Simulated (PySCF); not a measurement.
# wB97X-V/STO-6G run of BH3Cl− (SMILES [H][B-]([H])([H])Cl)

Aim: the vertical ionisation energy of BH3Cl− at wB97X-V/STO-6G, from 2 runs. The job is set up through a Python script.

The calculation is run with PySCF 2.14.0.

10 further runs of the same task are left out: 1 that didn't finish, 9 set aside as unsound or not needed.

**1. The structure to begin with**

BH3Cl− has 5 atoms, charge -1, and is taken as a singlet. As SMILES, `[H][B-]([H])([H])Cl`. The shape is that of a GFN2-xTB optimisation.

Bond lengths: B1–Cl2 1.875 Å, B1–H3 1.207 Å, B1–H4 1.208 Å, B1–H5 1.207 Å. Angles: Cl2–B1–H3 106.7°, Cl2–B1–H4 106.7°, Cl2–B1–H5 106.7°, H3–B1–H4 112.1°, H3–B1–H5 112.2°, H4–B1–H5 112.1°.

**2. A single-point energy at wB97X-V/STO-6G**

Contents of run.py:

```python
# [BClH3]-
from pyscf import gto, dft

molecule = gto.Mole()
molecule.atom = '''
B       -0.001280       0.001630      -0.167010
Cl       0.013600      -0.021140       1.707330
H        1.152300       0.011380      -0.522240
H       -0.586640       1.005700      -0.497000
H       -0.577980      -0.997580      -0.521080
'''
molecule.basis = 'sto-6g'
molecule.charge = -1
molecule.verbose = 3
molecule.max_memory = 1860
molecule.build()

calc0 = dft.RKS(molecule)
calc0.xc = 'wb97x-v'
calc0.grids.level = 5
calc0.nlcgrids.level = 1
calc0.conv_tol = 1e-10
calc0.kernel()
if not calc0.converged:
    calc0 = calc0.newton().run(calc0.mo_coeff, calc0.mo_occ)

e_tot = calc0.e_tot
print('E = %.10f Eh' % e_tot)
```

On the command line:

```
$ OMP_NUM_THREADS=1 python run.py
```

Log:

```text
converged SCF energy = -485.155418310151
E = -485.1554183102 Eh
```

Wall time 15 s (1 thread of Arm Neoverse V1, shared host); peak memory 0.19 GiB.

**3. Doublet neutral BH3Cl at the same level**

Contents of input.py:

```python
from pyscf import gto, dft

mol = gto.M(
    atom='''
B     -0.002419     0.003080    -0.315603
Cl     0.025700    -0.039949     3.226386
H      2.177531     0.021505    -0.986891
H     -1.108589     1.900498    -0.939194
H     -1.092224    -1.885153    -0.984698
''',
    spin=1,
    charge=0,
    verbose=3,
    max_memory=1860,
    basis='sto-6g',
    unit='bohr',
)

mf = dft.UKS(mol)
mf.xc = 'wb97x-v'
mf.nlcgrids.level = 1
mf.grids.level = 5
mf.conv_tol = 1e-10
mf.kernel()
if not mf.converged:
    mf = mf.newton().run(mf.mo_coeff, mf.mo_occ)

energy = mf.e_tot
print('E = %.10f Eh' % energy)
```

On the command line:

```
$ OMP_NUM_THREADS=1 python input.py
```

Log:

```text
converged SCF energy = -485.07385339557  <S^2> = 0.75183046  2S+1 = 2.0018296
E = -485.0738533956 Eh
```

It took 39 s on 1 thread of Arm Neoverse V1, shared host; peak memory 0.19 GiB.

**4. What came out**

At wB97X-V/STO-6G:

| quantity | value |
| --- | --- |
| singlet BH3Cl−: total energy | -485.15542 Eh |
| singlet BH3Cl−: HOMO energy | -1.04 eV |
| singlet BH3Cl−: LUMO energy | 17.98 eV |
| singlet BH3Cl−: HOMO–LUMO gap (to an unbound level, set by the basis) | 19.02 eV |
| doublet neutral BH3Cl: total energy | -485.07385 Eh |
| doublet neutral BH3Cl: dipole moment | 0.68 D |
| doublet neutral BH3Cl: HOMO energy (highest over α and β) | -9.82 eV |
| doublet neutral BH3Cl: LUMO energy (lowest over α and β) | -3.31 eV |
| doublet neutral BH3Cl: ⟨S²⟩ | 0.752 |
| vertical detachment energy (to the doublet neutral) | 2.219 eV |

In words: Removing an electron at fixed nuclei costs 2.22 eV (51 kcal/mol). −ε(HOMO) before ionisation, 1.04 eV, is 1.18 eV below this ionisation energy. In a minimal basis such a difference can be off by several eV, whatever the method. Mulliken charges (singlet BH3Cl−) run from -0.49 on Cl2 to -0.05 on B1; they depend strongly on the basis.
